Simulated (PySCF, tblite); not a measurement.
# C2H4O, a complex of two parts: NMR shifts, interaction energy, infrared bands, spin-spin couplings and core binding energies, part 3 of 4

tblite 0.8.0 and PySCF 2.14.0. Atoms count from 0, parts from 1. The steps go on from the part before.

## Step 7: Interaction energy: PBE0-D3(BJ)/def2-TZVPD

What the job is given:

```
{"job": {"kind": "inter", "xc": "PBE0", "basis": "def2-TZVPD", "disp": "d3bj"}, "charge": 0, "multiplicity": 1, "parts": [{"atoms": "0-4", "charge": 0, "multiplicity": 1}, {"atoms": "5-6", "charge": 0, "multiplicity": 1}]}
C     -0.106236    -0.075705     0.016888
H     -0.889745    -0.832393     0.044632
H     -0.490577     0.827552    -0.457078
H      0.212582     0.154933     1.033020
H      0.741034    -0.453682    -0.554526
C      3.180233     1.701266    -0.077809
O      3.352104     1.285926    -1.107507
```

Method: PBE0-D3(BJ)/def2-TZVPD interaction energy, counterpoise and uncorrected, gas phase.

The log of the run:

```text
part 1, own basis, geometry of the cluster
coarse grid: 3568 points
cycle   1  E = -40.4574430133  dE = -1.869e-01  |g| = 2.790e-01  |ddm| = 1.402e+00
cycle   2  E = -40.4539677765  dE =  3.475e-03  |g| = 3.049e-01  |ddm| = 3.140e-01
cycle   3  E = -40.4775444963  dE = -2.358e-02  |g| = 2.080e-03  |ddm| = 1.532e-01
cycle   4  E = -40.4775452918  dE = -7.955e-07  |g| = 2.210e-04  |ddm| = 2.662e-03
final grid: 32696 points
cycle   5  E = -40.4742496386  dE = -1.524e-05  |g| = 4.608e-03  |ddm| = 5.465e-02
cycle   6  E = -40.4742486739  dE =  9.647e-07  |g| = 4.975e-03  |ddm| = 5.833e-03
cycle   7  E = -40.4742546602  dE = -5.986e-06  |g| = 4.376e-05  |ddm| = 2.530e-03
cycle   8  E = -40.4742546608  dE = -5.564e-10  |g| = 7.916e-06  |ddm| = 7.522e-05
converged SCF energy = -40.4742546608

part 2, own basis, geometry of the cluster
coarse grid: 2176 points
cycle   1  E = -113.1785083871  dE =  2.062e-01  |g| = 5.428e-01  |ddm| = 1.160e+00
cycle   2  E = -112.9373608746  dE =  2.411e-01  |g| = 1.275e+00  |ddm| = 7.323e-01
cycle   3  E = -113.2310070024  dE = -2.936e-01  |g| = 2.465e-02  |ddm| = 5.062e-01
cycle   4  E = -113.2311454766  dE = -1.385e-04  |g| = 9.203e-03  |ddm| = 2.792e-02
cycle   5  E = -113.2311645231  dE = -1.905e-05  |g| = 1.495e-03  |ddm| = 6.505e-03
cycle   6  E = -113.2311648974  dE = -3.743e-07  |g| = 1.753e-04  |ddm| = 6.417e-04
final grid: 22416 points
cycle   7  E = -113.2312508237  dE =  3.526e-06  |g| = 1.034e-02  |ddm| = 1.915e-02
cycle   8  E = -113.2311817931  dE =  6.903e-05  |g| = 2.229e-02  |ddm| = 1.251e-02
cycle   9  E = -113.2312690362  dE = -8.724e-05  |g| = 2.424e-04  |ddm| = 8.858e-03
cycle  10  E = -113.2312690472  dE = -1.105e-08  |g| = 1.506e-05  |ddm| = 1.255e-04
cycle  11  E = -113.2312690473  dE = -3.234e-11  |g| = 4.969e-06  |ddm| = 1.155e-05
converged SCF energy = -113.2312690473

part 1, own basis, relaxed alone
coarse grid: 3568 points
cycle   1  E = -40.4575016392  dE = -1.867e-01  |g| = 2.791e-01  |ddm| = 1.405e+00
cycle   2  E = -40.4540308923  dE =  3.471e-03  |g| = 3.050e-01  |ddm| = 3.140e-01
cycle   3  E = -40.4776187624  dE = -2.359e-02  |g| = 2.079e-03  |ddm| = 1.533e-01
cycle   4  E = -40.4776195566  dE = -7.941e-07  |g| = 2.206e-04  |ddm| = 2.684e-03
final grid: 32696 points
cycle   5  E = -40.4742485996  dE = -1.542e-05  |g| = 4.628e-03  |ddm| = 5.935e-02
cycle   6  E = -40.4742476270  dE =  9.726e-07  |g| = 4.993e-03  |ddm| = 6.143e-03
cycle   7  E = -40.4742536572  dE = -6.030e-06  |g| = 4.501e-05  |ddm| = 2.539e-03
cycle   8  E = -40.4742536577  dE = -5.711e-10  |g| = 7.678e-06  |ddm| = 7.931e-05
converged SCF energy = -40.4742536577

part 2, own basis, relaxed alone
coarse grid: 2176 points
cycle   1  E = -113.1785266192  dE =  2.063e-01  |g| = 5.428e-01  |ddm| = 1.160e+00
cycle   2  E = -112.9375318811  dE =  2.410e-01  |g| = 1.275e+00  |ddm| = 7.321e-01
cycle   3  E = -113.2310097243  dE = -2.935e-01  |g| = 2.466e-02  |ddm| = 5.061e-01
cycle   4  E = -113.2311482596  dE = -1.385e-04  |g| = 9.204e-03  |ddm| = 2.792e-02
cycle   5  E = -113.2311673087  dE = -1.905e-05  |g| = 1.495e-03  |ddm| = 6.504e-03
cycle   6  E = -113.2311676830  dE = -3.743e-07  |g| = 1.752e-04  |ddm| = 6.416e-04
final grid: 22416 points
cycle   7  E = -113.2312505185  dE =  3.478e-06  |g| = 1.035e-02  |ddm| = 1.931e-02
cycle   8  E = -113.2311814229  dE =  6.910e-05  |g| = 2.230e-02  |ddm| = 1.252e-02
cycle   9  E = -113.2312687530  dE = -8.733e-05  |g| = 2.446e-04  |ddm| = 8.863e-03
cycle  10  E = -113.2312687642  dE = -1.126e-08  |g| = 1.560e-05  |ddm| = 1.272e-04
cycle  11  E = -113.2312687643  dE = -3.504e-11  |g| = 5.105e-06  |ddm| = 1.185e-05
converged SCF energy = -113.2312687643

cluster
final grid: 55112 points
cycle   1  E = -153.7057124455  dE = -1.324e-04  |g| = 2.535e-03  |ddm| = 1.314e-01
cycle   2  E = -153.7057131621  dE = -7.166e-07  |g| = 2.612e-03  |ddm| = 7.352e-03
cycle   3  E = -153.7057142805  dE = -1.118e-06  |g| = 1.364e-03  |ddm| = 1.811e-03
cycle   4  E = -153.7057145994  dE = -3.189e-07  |g| = 1.608e-04  |ddm| = 6.339e-04
cycle   5  E = -153.7057146043  dE = -4.867e-09  |g| = 7.016e-05  |ddm| = 1.847e-04
cycle   6  E = -153.7057146055  dE = -1.206e-09  |g| = 4.820e-06  |ddm| = 5.035e-05
cycle   7  E = -153.7057146055  dE = -5.429e-12  |g| = 9.967e-07  |ddm| = 5.523e-06
converged SCF energy = -153.7057146055

part 1 in the basis of the cluster
final grid: 55112 points
cycle   1  E = -40.4742702312  dE = -1.608e-05  |g| = 2.168e-04  |ddm| = 8.239e-02
cycle   2  E = -40.4742702601  dE = -2.888e-08  |g| = 5.130e-05  |ddm| = 4.038e-03
cycle   3  E = -40.4742702602  dE = -1.339e-10  |g| = 4.862e-05  |ddm| = 2.412e-04
cycle   4  E = -40.4742702608  dE = -5.761e-10  |g| = 1.605e-06  |ddm| = 3.604e-05
converged SCF energy = -40.4742702608

part 2 in the basis of the cluster
final grid: 55112 points
cycle   1  E = -113.2312808129  dE = -1.171e-05  |g| = 1.288e-04  |ddm| = 8.202e-02
cycle   2  E = -113.2312808194  dE = -6.538e-09  |g| = 4.472e-05  |ddm| = 2.640e-03
cycle   3  E = -113.2312808187  dE =  6.950e-10  |g| = 7.779e-05  |ddm| = 1.134e-04
cycle   4  E = -113.2312808198  dE = -1.071e-09  |g| = 2.731e-06  |ddm| = 3.724e-05
cycle   5  E = -113.2312808198  dE = -2.444e-12  |g| = 3.813e-07  |ddm| = 2.820e-06
converged SCF energy = -113.2312808198

Interaction energy (kcal/mol)
  counterpoise       -0.575
  uncorrected        -0.592
  dispersion part    -0.472
  deformation        -0.001
  binding            -0.576

Decomposition of the uncorrected value (kcal/mol)
  electrostatic      -0.213
  Pauli               0.177
  orbital            -0.084
  dispersion         -0.472

Charge of each part in the cluster: 0.001 -0.001
```

Run time: 11 s. Hardware: 1 thread of Arm Neoverse N1, shared host; peak memory 0.63 GiB.

In short: -0.57 kcal/mol with counterpoise, basis-set superposition error 0.02.

## Step 8: Infrared spectrum: PBE0-D3(BJ)/def2-TZVPD

What the job is given:

```
{"job": {"kind": "irdft", "xc": "PBE0", "basis": "def2-TZVPD", "disp": "d3bj", "grid": 2}, "charge": 0, "multiplicity": 1, "parts": [{"atoms": "0-4", "charge": 0, "multiplicity": 1}, {"atoms": "5-6", "charge": 0, "multiplicity": 1}]}
C     -0.106236    -0.075705     0.016888
H     -0.889745    -0.832393     0.044632
H     -0.490577     0.827552    -0.457078
H      0.212582     0.154933     1.033020
H      0.741034    -0.453682    -0.554526
C      3.180233     1.701266    -0.077809
O      3.352104     1.285926    -1.107507
```

Level: PBE0-D3(BJ)/def2-TZVPD harmonic vibrations by differences of gradients, gas phase.

The log of the run:

```text
coarse grid: 5744 points
cycle   1  E = -153.6385819933  dE =  2.136e-02  |g| = 6.089e-01  |ddm| = 1.820e+00
cycle   2  E = -153.3965754178  dE =  2.420e-01  |g| = 1.306e+00  |ddm| = 8.102e-01
cycle   3  E = -153.7065997890  dE = -3.100e-01  |g| = 1.367e-01  |ddm| = 5.460e-01
cycle   4  E = -153.7107645687  dE = -4.165e-03  |g| = 2.580e-02  |ddm| = 8.144e-02
cycle   5  E = -153.7109044201  dE = -1.399e-04  |g| = 3.997e-03  |ddm| = 1.450e-02
cycle   6  E = -153.7109080389  dE = -3.619e-06  |g| = 6.266e-04  |ddm| = 2.874e-03
final grid: 55112 points
cycle   7  E = -153.7077016871  dE = -1.149e-05  |g| = 1.186e-02  |ddm| = 7.667e-02
cycle   8  E = -153.7076251776  dE =  7.651e-05  |g| = 2.389e-02  |ddm| = 1.487e-02
cycle   9  E = -153.7077261971  dE = -1.010e-04  |g| = 2.017e-03  |ddm| = 9.923e-03
cycle  10  E = -153.7077270843  dE = -8.872e-07  |g| = 1.291e-04  |ddm| = 1.017e-03
cycle  11  E = -153.7077270883  dE = -3.968e-09  |g| = 2.004e-05  |ddm| = 1.033e-04
cycle  12  E = -153.7077270884  dE = -7.807e-11  |g| = 4.236e-06  |ddm| = 1.603e-05
converged SCF energy = -153.7077270884

mode    cm-1     km/mol
  1      32.0      0.04
  2      33.0      0.02
  3      40.9      0.02
  4      49.5      0.01
  5      88.4      0.00
  6    1324.7     14.50
  7    1326.1     16.62
  8    1326.7     14.80
  9    1550.5      0.20
 10    1551.4      0.15
 11    2237.7     74.40
 12    3045.9      0.04
 13    3164.8     16.88
 14    3167.9     20.94
 15    3168.4     16.52
```

It took 6.1 min on 1 thread of Arm Neoverse N1, shared host; peak memory 0.69 GiB.

The strongest bands and the atoms that carry them:

```
cm⁻¹  km/mol                               atoms
1326    16.6  H2 29 %, H4 22 %, H3 22 %, C0 16 %
1327    14.8  H1 30 %, H2 29 %, C0 16 %, H3 15 %
2238    74.4                    C5 57 %, O6 43 %
3165    16.9                    H2 66 %, H3 12 %
3168    20.9           H1 62 %, H4 16 %, H3 13 %
3168    16.5                    H4 47 %, H3 43 %
```

Strongest bands of the parts alone (cm⁻¹, km/mol): part 1: 3168 (19), 3168 (19), 3168 (19); part 2: 2238 (82).

On forming the cluster at 298.15 K and 1 atm (harmonic, kcal/mol): zero-point energy +0.35, all enthalpy terms beyond the electronic energy +0.90, −TΔS +3.46.

## Step 9: J couplings: B3LYP/pcJ-1

What the job is given:

```
{"job": {"kind": "j", "xc": "B3LYP", "basis": "pcJ-1"}, "charge": 0, "multiplicity": 1, "parts": [{"atoms": "0-4", "charge": 0, "multiplicity": 1}, {"atoms": "5-6", "charge": 0, "multiplicity": 1}]}
C     -0.106236    -0.075705     0.016888
H     -0.889745    -0.832393     0.044632
H     -0.490577     0.827552    -0.457078
H      0.212582     0.154933     1.033020
H      0.741034    -0.453682    -0.554526
C      3.180233     1.701266    -0.077809
O      3.352104     1.285926    -1.107507
```

Level: B3LYP/pcJ-1 indirect spin-spin coupling, non-relativistic, gas phase.

The log of the run:

```text
coarse grid: 5744 points
cycle   1  E = -153.7240978760  dE =  1.509e-02  |g| = 6.585e-01  |ddm| = 1.896e+00
cycle   2  E = -153.3955019001  dE =  3.286e-01  |g| = 1.493e+00  |ddm| = 8.899e-01
cycle   3  E = -153.8007112783  dE = -4.052e-01  |g| = 1.680e-01  |ddm| = 6.523e-01
cycle   4  E = -153.8069712182  dE = -6.260e-03  |g| = 3.578e-02  |ddm| = 1.172e-01
cycle   5  E = -153.8072398861  dE = -2.687e-04  |g| = 5.605e-03  |ddm| = 2.281e-02
cycle   6  E = -153.8072468403  dE = -6.954e-06  |g| = 9.245e-04  |ddm| = 5.619e-03
final grid: 55112 points
cycle   7  E = -153.8428383614  dE = -6.777e-05  |g| = 7.625e-03  |ddm| = 9.309e-03
cycle   8  E = -153.8428083050  dE =  3.006e-05  |g| = 1.503e-02  |ddm| = 9.531e-03
cycle   9  E = -153.8428478812  dE = -3.958e-05  |g| = 2.010e-03  |ddm| = 6.761e-03
cycle  10  E = -153.8428486907  dE = -8.095e-07  |g| = 3.469e-04  |ddm| = 1.187e-03
cycle  11  E = -153.8428487180  dE = -2.726e-08  |g| = 3.513e-05  |ddm| = 1.989e-04
cycle  12  E = -153.8428487182  dE = -2.538e-10  |g| = 5.598e-06  |ddm| = 2.971e-05
converged SCF energy = -153.8428487182

Indirect spin-spin couplings (Hz)
  i      j    bonds     total        FC       PSO       DSO        SD
  0 C    1 H    1    133.074   130.953     1.598     0.281     0.242
  0 C    2 H    1    132.880   130.749     1.596     0.295     0.240
  0 C    3 H    1    133.148   131.026     1.584     0.297     0.242
  0 C    4 H    1    132.806   130.671     1.580     0.312     0.243
  0 C    5 C   99      1.059     1.084    -0.035     0.015    -0.005
  1 H    2 H    2    -13.419   -13.601     3.374    -3.395     0.203
  1 H    3 H    2    -13.434   -13.615     3.373    -3.395     0.202
  1 H    4 H    2    -13.523   -13.714     3.330    -3.344     0.205
  1 H    5 C   99      0.748     0.792     0.127    -0.171     0.000
  2 H    3 H    2    -13.243   -13.433     3.332    -3.345     0.202
  2 H    4 H    2    -13.206   -13.403     3.292    -3.297     0.202
  3 H    4 H    2    -13.084   -13.279     3.293    -3.299     0.201
  3 H    5 C   99      0.331     0.357    -0.179     0.175    -0.022
  4 H    5 C   99      0.251     0.330    -0.237     0.122     0.036
  5 C    6 O    1     19.352    10.716    14.769     0.090    -6.223

== part 1 alone, relaxed ==
coarse grid: 3568 points
cycle   1  E = -40.4927893393  dE = -1.893e-01  |g| = 3.089e-01  |ddm| = 1.310e+00
cycle   2  E = -40.4830870684  dE =  9.702e-03  |g| = 3.655e-01  |ddm| = 4.385e-01
cycle   3  E = -40.5176057583  dE = -3.452e-02  |g| = 2.893e-03  |ddm| = 2.307e-01
cycle   4  E = -40.5176065246  dE = -7.663e-07  |g| = 2.128e-04  |ddm| = 2.071e-03
final grid: 32696 points
cycle   5  E = -40.5258118300  dE = -2.157e-05  |g| = 3.817e-03  |ddm| = 6.399e-03
cycle   6  E = -40.5258103492  dE =  1.481e-06  |g| = 4.553e-03  |ddm| = 4.779e-03
cycle   7  E = -40.5258154067  dE = -5.057e-06  |g| = 4.474e-05  |ddm| = 2.649e-03
cycle   8  E = -40.5258154069  dE = -1.303e-10  |g| = 6.351e-06  |ddm| = 2.338e-05
converged SCF energy = -40.5258154069

Indirect spin-spin couplings (Hz)
  i      j    bonds     total        FC       PSO       DSO        SD
  0 C    1 H    1    132.975   130.850     1.625     0.257     0.242
  0 C    2 H    1    132.978   130.853     1.625     0.257     0.242
  0 C    3 H    1    132.980   130.855     1.625     0.257     0.242
  0 C    4 H    1    132.976   130.851     1.625     0.257     0.242
  1 H    2 H    2    -13.323   -13.492     3.455    -3.488     0.203
  1 H    3 H    2    -13.322   -13.492     3.455    -3.488     0.202
  1 H    4 H    2    -13.322   -13.492     3.455    -3.488     0.203
  2 H    3 H    2    -13.322   -13.492     3.455    -3.488     0.202
  2 H    4 H    2    -13.323   -13.493     3.455    -3.488     0.203
  3 H    4 H    2    -13.321   -13.491     3.455    -3.488     0.202

== part 2 alone, relaxed ==
coarse grid: 2176 points
cycle   1  E = -113.2309830490  dE =  2.025e-01  |g| = 5.830e-01  |ddm| = 1.374e+00
cycle   2  E = -112.9098892287  dE =  3.211e-01  |g| = 1.452e+00  |ddm| = 7.771e-01
cycle   3  E = -113.2893660078  dE = -3.795e-01  |g| = 3.690e-02  |ddm| = 6.019e-01
cycle   4  E = -113.2896689420  dE = -3.029e-04  |g| = 1.206e-02  |ddm| = 5.530e-02
cycle   5  E = -113.2897006602  dE = -3.172e-05  |g| = 2.004e-03  |ddm| = 1.166e-02
cycle   6  E = -113.2897013106  dE = -6.505e-07  |g| = 2.379e-04  |ddm| = 9.185e-04
final grid: 22416 points
cycle   7  E = -113.3170246583  dE = -4.780e-05  |g| = 5.449e-03  |ddm| = 6.273e-03
cycle   8  E = -113.3170049847  dE =  1.967e-05  |g| = 1.185e-02  |ddm| = 6.882e-03
cycle   9  E = -113.3170290984  dE = -2.411e-05  |g| = 4.751e-04  |ddm| = 5.067e-03
cycle  10  E = -113.3170291400  dE = -4.159e-08  |g| = 4.512e-05  |ddm| = 2.373e-04
cycle  11  E = -113.3170291404  dE = -3.868e-10  |g| = 8.335e-06  |ddm| = 3.396e-05
converged SCF energy = -113.3170291404

Indirect spin-spin couplings (Hz)
  i      j    bonds     total        FC       PSO       DSO        SD
  0 C    1 O    1     19.823    11.116    14.827     0.094    -6.215
```

Run time: 15 s. Hardware: 1 thread of Arm Neoverse N1, shared host; peak memory 0.55 GiB.


```
 pair  bonds  J (Hz)  Fermi contact (Hz)
C0–H3      1   133.1               131.0
C0–H1      1   133.1               131.0
C0–H2      1   132.9               130.7
C0–H4      1   132.8               130.7
C5–O6      1    19.4                10.7
H1–H4      2   -13.5               -13.7
H1–H3      2   -13.4               -13.6
H1–H2      2   -13.4               -13.6
H2–H3      2   -13.2               -13.4
H2–H4      2   -13.2               -13.4
H3–H4      2   -13.1               -13.3
```

Quadrupole couplings from the field gradients of the same density:

```
atom  isotope  eQq/h (MHz)     η
  O6      17O        4.365  0.01
```

What binding changes (parts relaxed alone, same level, their own basis):

```
 pair  alone (Hz)  in the cluster  change (Hz)
C5–O6        19.8            19.4         -0.5
H3–H4       -13.3           -13.1         +0.2
H1–H4       -13.3           -13.5         -0.2
C0–H4       133.0           132.8         -0.2
C0–H3       133.0           133.1         +0.2
H2–H4       -13.3           -13.2         +0.1
```

(Part 3 of 4 ends here.)
